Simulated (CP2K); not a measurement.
**CH5AlS (SMILES [AlH2][CH2]S) at PM3**

Aim: the vertical electron affinity of CH5AlS at PM3, from 2 runs. 

The calculation is run with CP2K 2026.2.

4 further runs of the same task are left out: 2 that didn't finish, 2 set aside as unsound or not needed.

## 1. Starting point

The species is CH5AlS (8 atoms), meant as a singlet with charge 0. SMILES: `[AlH2][CH2]S`. Geometry: a GFN2-xTB relaxation, a rough one for these elements and not checked as a minimum. This is one conformer, not always the lowest.

Bond lengths: Al1–C2 1.998 Å, C2–S3 1.888 Å, Al1–H4 1.546 Å, Al1–H5 1.539 Å, C2–H6 1.092 Å, C2–H7 1.098 Å, S3–H8 1.338 Å. Angles: Al1–C2–S3 77.0°, Al1–C2–H6 138.4°, Al1–C2–H7 112.4°, S3–C2–H6 107.1°, S3–C2–H7 102.7°, C2–Al1–H4 121.3°, C2–Al1–H5 117.6°, C2–S3–H8 96.0°, H6–C2–H7 107.0°, H4–Al1–H5 121.1°.

## 2. The energy at PM3

molecule.pdb

```
HETATM    1 Al   MOL A   1      -0.759   0.435  -0.756  1.00  0.00          AL
HETATM    2 C    MOL A   1       0.503   0.439   0.793  1.00  0.00           C
HETATM    3 S    MOL A   1       0.940  -1.162  -0.107  1.00  0.00           S
HETATM    4 H    MOL A   1      -2.086  -0.357  -0.710  1.00  0.00           H
HETATM    5 H    MOL A   1      -0.346   1.222  -2.013  1.00  0.00           H
HETATM    6 H    MOL A   1       0.486   0.212   1.861  1.00  0.00           H
HETATM    7 H    MOL A   1       1.385   1.067   0.612  1.00  0.00           H
HETATM    8 H    MOL A   1      -0.121  -1.857   0.320  1.00  0.00           H
END
```

mol.inp

```
&FORCE_EVAL
  METHOD Quickstep
  &DFT
    &QS
      METHOD PM3
      EPS_DEFAULT 1.0E-10
      &SE
        &COULOMB
          CUTOFF [angstrom] 50
          RC_RANGE [angstrom] 0
        &END COULOMB
        &EXCHANGE
          CUTOFF [angstrom] 50
          RC_RANGE [angstrom] 0
        &END EXCHANGE
      &END SE
    &END QS
    &POISSON
      PERIODIC NONE
      POISSON_SOLVER ANALYTIC
    &END POISSON
    &SCF
      SCF_GUESS ATOMIC
      EPS_SCF 1.0E-07
      MAX_SCF 80
      ADDED_MOS 4
      &DIAGONALIZATION
        ALGORITHM STANDARD
      &END DIAGONALIZATION
      &MIXING
        METHOD DIRECT_P_MIXING
        ALPHA 0.4
      &END MIXING
    &END SCF
    &PRINT
      &MOMENTS
        PERIODIC F
        REFERENCE COM
        MAX_MOMENT 1
      &END MOMENTS
      &MO ON
        ENERGIES T
        OCCUPATION_NUMBERS T
        NDIGITS 6
        &EACH
          QS_SCF 0
        &END EACH
        ADD_LAST NUMERIC
      &END MO
      &HIRSHFELD OFF
      &END HIRSHFELD
    &END PRINT
  &END DFT
  &SUBSYS
    &CELL
      ABC 13.5 13.1 13.9
      PERIODIC NONE
    &END CELL
    &TOPOLOGY
      COORD_FILE_NAME molecule.pdb
      COORD_FILE_FORMAT PDB
      CONN_FILE_FORMAT OFF
      &CENTER_COORDINATES
      &END CENTER_COORDINATES
    &END TOPOLOGY
  &END SUBSYS
&END FORCE_EVAL

&GLOBAL
  PROJECT_NAME mol
  RUN_TYPE ENERGY
  PRINT_LEVEL MEDIUM
&END GLOBAL
```

On the command line:

```
$ OMP_NUM_THREADS=1 cp2k.psmp -i mol.inp -o mol.out
```

The log of the run:

```text
CP2K| version string:                                       CP2K version 2026.2
[...]
 GLOBAL| Method name                                                        CP2K
[...]
 GLOBAL| Run type                                                         ENERGY
[...]
                             - Atoms:                                          8
[...]
                             - Spherical basis functions:                     17
[...]
 Number of electrons:                                                         18
[...]
     1 P_Mix/Diag. 0.40E+00    0.0     0.85023174       -12.1665196224 -1.22E+01
[...]
    23 DIIS/Diag.  0.53E-07    0.0     0.00000008       -15.7924678583 -5.33E-14
  *** SCF run converged in    23 steps ***
  Core-core repulsion energy [eV]:                            719.44887647378471
  Core Hamiltonian energy [eV]:                              -626.48654422413915
  Two-electron integral energy [eV]:                        -1045.39447436943829
  Electronic energy [eV]:                                   -1149.18378140885829
  Total energy [eV]:                                         -429.73490493507364
  Atomic reference energy [eV]:                               431.94868625294731
  Heat of formation [kcal/mol]:                                51.05101401495142
[...]
 SE_DIPOLE| Moment [Debye]         -0.94087378       1.37915879      -1.51547309
 SE_DIPOLE| Derivative [a.u.]       0.00000000       0.00000000       0.00000000
 ENERGY| Total FORCE_EVAL ( QS ) energy [hartree]            -15.792467858320023
[...]
```

It took 0.28 s on 1 thread of Arm Neoverse V1, shared host.

## 3. The doublet anion

molecule.pdb is that of step 2.

molecule.inp

```
&GLOBAL
    PROJECT_NAME molecule
    RUN_TYPE ENERGY
    PRINT_LEVEL MEDIUM
&END

&FORCE_EVAL
    METHOD QS
    &DFT
        CHARGE -1
        MULTIPLICITY 2
        UNRESTRICTED_KOHN_SHAM T
        &QS
            METHOD PM3
            EPS_DEFAULT 1.0E-10
            &SE
                &COULOMB
                    CUTOFF [angstrom] 50
                    RC_RANGE [angstrom] 0
                &END
                &EXCHANGE
                    CUTOFF [angstrom] 50
                    RC_RANGE [angstrom] 0
                &END
            &END
        &END
        &POISSON
            PERIODIC NONE
            POISSON_SOLVER ANALYTIC
        &END
        &SCF
            SCF_GUESS ATOMIC
            EPS_SCF 1.0E-07
            MAX_SCF 30
            &OT
                MINIMIZER DIIS
                PRECONDITIONER FULL_ALL
            &END
            &OUTER_SCF
                EPS_SCF 1.0E-07
                MAX_SCF 5
            &END
        &END
        &PRINT
            &MOMENTS
                PERIODIC F
                REFERENCE COM
                MAX_MOMENT 1
            &END
            &MO_CUBES
                NLUMO 3
                NHOMO -1
                WRITE_CUBE F
            &END
            &HIRSHFELD OFF
            &END
        &END
    &END
    &SUBSYS
        &CELL
            ABC 13.5 13.1 13.9
            PERIODIC NONE
        &END
        &TOPOLOGY
            COORD_FILE_NAME molecule.pdb
            COORD_FILE_FORMAT PDB
            CONN_FILE_FORMAT OFF
            &CENTER_COORDINATES
            &END
        &END
    &END
&END
```

On the command line:

```
$ OMP_NUM_THREADS=1 cp2k.psmp -i molecule.inp > molecule.out 2>&1
```

The log of the run:

```text
CP2K| version string:                                       CP2K version 2026.2
[...]
 GLOBAL| Method name                                                        CP2K
[...]
 GLOBAL| Run type                                                         ENERGY
[...]
                             - Atoms:                                          8
[...]
                             - Spherical basis functions:                     17
[...]
 Number of electrons:                                                         10
[...]
     1 OT DIIS     0.15E+00    0.0     0.11880734       -13.3752695527 -1.34E+01
[...]
     9 OT DIIS     0.15E+00    0.0     0.00000008       -15.8997481443 -5.21E-12
  *** SCF run converged in     9 steps ***
  Core-core repulsion energy [eV]:                            719.44887647378471
  Core Hamiltonian energy [eV]:                              -648.86859988431172
  Two-electron integral energy [eV]:                        -1006.46885313051212
  Electronic energy [eV]:                                   -1152.10302644956778
  Total energy [eV]:                                         -432.65414997578313
  Atomic reference energy [eV]:                               431.94868625294731
  Heat of formation [kcal/mol]:                               -16.26838121306675
[...]
 SE_DIPOLE| Moment [Debye]         -3.62518863       3.08447485      -3.58059447
 SE_DIPOLE| Derivative [a.u.]       0.00000000       0.00000000       0.00000000
 *** WARNING in qs_scf_post_se.F:140 :: Printing of MO cube files not ***
 *** implemented for Semi-Empirical method.                           ***
 ENERGY| Total FORCE_EVAL ( QS ) energy [hartree]            -15.899748144251021
[...]
```

It took 1.3 s on 1 thread of Arm Neoverse V1, shared host.

## 4. Summary of results

At PM3:

| quantity | value |
| --- | --- |
| singlet CH5AlS: total energy | -15.79247 Eh |
| singlet CH5AlS: dipole moment | 2.25 D |
| singlet CH5AlS: HOMO energy | -10.01 eV |
| singlet CH5AlS: LUMO energy | -2.48 eV |
| singlet CH5AlS: HOMO–LUMO gap | 7.53 eV |
| singlet CH5AlS: heat of formation | 51.1 kcal/mol |
| doublet anion: total energy | -15.89975 Eh |
| doublet anion: heat of formation | -16.3 kcal/mol |
| vertical electron affinity (to the doublet anion) | 2.919 eV |

What this shows: At fixed nuclei the extra electron is bound by 2.92 eV (67 kcal/mol). A minimal valence basis can't be trusted even for the sign of an electron affinity.
